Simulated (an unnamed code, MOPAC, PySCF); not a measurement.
Noncovalent pair: NH3 (SMILES N) (first 4 atoms) with C2H4 (SMILES C=C); geometry from B3LYP-D3(BJ)/def2-TZVP.
(charge 0, multiplicity 1):
```xyz
10

N      0.123    -0.087    -0.166
H      0.329     0.708    -0.760
H      0.724    -0.849    -0.460
H     -0.833    -0.365    -0.354
C     -0.435    -0.310     4.140
C      0.359     0.424     3.373
H     -1.126    -1.029     3.716
H     -0.431    -0.225     5.221
H      1.047     1.141     3.807
H      0.352     0.335     2.292
```

Counterpoise-corrected where a basis set is named; no monomer relaxation. Rows marked so take none.

Rows in 6-31G* carry no dispersion term and start afresh at each structure (6-31G* with six Cartesian d functions). The state that PM3 reach isn't checked.

Run with the unnamed code (Gaussian basis) for Hartree–Fock, density functionals and correlated methods; MOPAC for PM3 (differences of heats of formation); PySCF for 6-31G* rows, the dispersion terms.

Problem. One of these levels gives -1.90 kcal/mol for the interaction energy. Which one is it?
A. r2SCAN-D3(BJ)/def2-TZVPPD
B. B3LYP/6-31G* (no counterpoise)
C. BHLYP-D3(BJ)/def2-TZVPPD
D. PM3

Solution. B, B3LYP/6-31G* (no counterpoise). The others give -0.14 (PM3), -1.10 (r2SCAN-D3(BJ)/def2-TZVPPD), -1.42 (BHLYP-D3(BJ)/def2-TZVPPD)

The unnamed code is an electronic-structure program.
